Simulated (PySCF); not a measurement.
**N2H (dinitrogen monohydride): levels of theory compared**

Wanted: a comparison of 6 runs (U-wB97X-V/STO-3G, UB3LYP/STO-3G, UPBE/STO-3G, USVWN5/STO-3G, UMP2/STO-3G, UCCSD(T)/STO-3G) of N2H (dinitrogen monohydride). Input form: a Python script.

The calculation is run with PySCF 2.14.0.

9 further runs of the same task are left out: 9 set aside as unsound or not needed.

### 1 The system as given

N2H: 3 atoms, total charge 0, spin state doublet. As SMILES, `[N]=N`. The N2–H3 distance was set to 2.958 Å, away from the relaxed value. At this shape a bond of the SMILES string is far longer than usual.

Bond lengths: N1–N2 1.165 Å.

### 2 The energy at U-wB97X-V/STO-3G (run 1)

File calc.py:

```python
from pyscf import gto, dft

system = gto.M(
    atom='''
N      1.022311    -2.482590     0.300944
N      0.043121    -2.093580    -0.195336
H     -0.441870     0.824430    -0.156080
''',
    max_memory=1860,
    spin=1,
    basis='sto-3g',
    charge=0,
    verbose=3,
)

ks = dft.UKS(system)
ks.xc = 'wb97x-v'
ks.nlcgrids.level = 1
ks.grids.level = 5
ks.conv_tol = 1e-10
ks.kernel()
if not ks.converged:
    ks = ks.newton().run(ks.mo_coeff, ks.mo_occ)

e_final = ks.e_tot
print('E = %.10f Eh' % e_final)
```

Command:

```
$ OMP_NUM_THREADS=1 python calc.py
```

Output:

```text
converged SCF energy = -108.513055080322  <S^2> = 0.75000251  2S+1 = 2.0000025
E = -108.5130550803 Eh
```

Run time: 13 s. Hardware: 1 thread of AMD EPYC 7R43 (Zen 3), shared host; peak memory 0.16 GiB.

### 3 The energy at UB3LYP/STO-3G (run 2)

File calc.py:

```python
from pyscf import gto, dft

mol = gto.M(
    atom='''
N      1.931888    -4.691415     0.568702
N      0.081487    -3.956293    -0.369132
H     -0.835013     1.557947    -0.294948
''',
    unit='bohr',
    basis='sto-3g',
    max_memory=1860,
    spin=1,
    verbose=3,
)

calc0 = dft.UKS(mol)
calc0.xc = 'b3lyp'
calc0.grids.level = 5
calc0.conv_tol = 1e-10
calc0.kernel()
if not calc0.converged:
    calc0 = calc0.newton().run(calc0.mo_coeff, calc0.mo_occ)

e_tot = calc0.e_tot
print('E(%s) = %.9f' % ('B3LYP', e_tot))
```

Command:

```
$ OMP_NUM_THREADS=1 python calc.py
```

Output:

```text
converged SCF energy = -108.52298903074  <S^2> = 0.75000586  2S+1 = 2.0000059
E(B3LYP) = -108.522989031
```

Wall time 2.9 s (1 thread of AMD EPYC 7R43 (Zen 3), shared host); peak memory 0.16 GiB.

### 4 The energy at UPBE/STO-3G (run 3)

File run.py:

```python
from pyscf import gto, dft

mol = gto.M(
    atom='''
N    1.022311  -2.482590   0.300944
N    0.043121  -2.093580  -0.195336
H   -0.441870   0.824430  -0.156080
''',
    spin=1,
    basis='sto-3g',
    max_memory=1860,
    verbose=3,
)

myscf = dft.UKS(mol)
myscf.xc = 'pbe'
myscf.conv_tol = 1e-10
myscf.grids.level = 5
myscf.kernel()
if not myscf.converged:
    myscf = myscf.newton().run(myscf.mo_coeff, myscf.mo_occ)

e_tot = myscf.e_tot
print('E(%s) = %.9f' % ('PBE', e_tot))
```

Command:

```
$ OMP_NUM_THREADS=1 python run.py
```

Output:

```text
converged SCF energy = -108.414829751356  <S^2> = 0.7500029  2S+1 = 2.0000029
E(PBE) = -108.414829751
```

It took 2.5 s on 1 thread of AMD EPYC 7R43 (Zen 3), shared host; peak memory 0.16 GiB.

Runs 4 to 5 aren't shown in full; the table further down has their settings and results.

### 5 The energy at UCCSD(T)/STO-3G (run 6)

File run.py:

```python
from pyscf import gto, cc

mol = gto.M(
    atom=[
    ('N', (1.022311, -2.482590, 0.300944)),
    ('N', (0.043121, -2.093580, -0.195336)),
    ('H', (-0.441870, 0.824430, -0.156080)),
],
    basis='sto-3g',
    verbose=4,
    max_memory=1860,
    spin=1,
)

mf = mol.UHF()
mf.conv_tol = 1e-10
mf.kernel()
if not mf.converged:
    mf = mf.newton().run(mf.mo_coeff, mf.mo_occ)

mycc = cc.CCSD(mf, frozen=2)
mycc.kernel()
e_t = mycc.ccsd_t()
e_tot = mycc.e_tot + e_t
print('Final energy', e_tot)
```

Command:

```
$ OMP_NUM_THREADS=1 python run.py
```

Output:

```text
PySCF version 2.14.0

[... 99 lines left out ...]
converged SCF energy = -107.964075745331  <S^2> = 0.75002264  2S+1 = 2.0000226
[... 12 lines left out ...]
Init t2, MP2 energy = -0.179686545401877
[... 13 lines left out ...]
UCCSD converged
[... 2 lines left out ...]
Final energy -108.13846134593484
```

Wall time 1.2 s (1 thread of AMD EPYC 7R43 (Zen 3), shared host); peak memory 0.12 GiB.

### 6 The series

```
run             level  nlc grid  integration grid  energy (Eh)  dipole moment (D) of the reference  HOMO energy (eV)  LUMO energy (eV)  wall time
  1  U-wB97X-V/STO-3G         1                 5  -108.513055                                0.00             -9.58              4.01       13 s
  2     UB3LYP/STO-3G         –                 5  -108.522989                                0.01             -6.55              0.84      2.9 s
  3       UPBE/STO-3G         –                 5  -108.414830                                0.02             -5.03             -0.23      2.5 s
  4     USVWN5/STO-3G         –                 5  -107.605655                                0.03             -4.44             -0.31        2 s
  5       UMP2/STO-3G         –                 –  -108.143762                                0.00            -12.65              6.82      1.1 s
  6   UCCSD(T)/STO-3G         –                 –  -108.138461                                0.00            -12.65              6.82      1.2 s
```

### 7 What came out

| quantity | value |
| --- | --- |
| run 6: total energy | -108.13846 Eh |
| run 6: dipole moment (Hartree–Fock density) | 0.00 D |
| run 6: HOMO energy (Hartree–Fock orbitals) (highest over α and β) | -12.65 eV |
| run 6: LUMO energy (Hartree–Fock orbitals) (lowest over α and β) | 6.82 eV |
| run 6: correlation energy (2 core orbitals frozen) | -174.4 mEh |
| run 6: (T) correction | -1.97 mEh |
| run 6: ⟨S²⟩ of the reference determinant | 0.750 |
| run 6: T1 diagnostic | 0.004 |

What this shows: Totals of different functionals can't be ranked against each other. In runs 1, 2, 3, 4, 5, 6 the basis is minimal, so the values are rough. All runs together took 23 s, the longest 13 s.
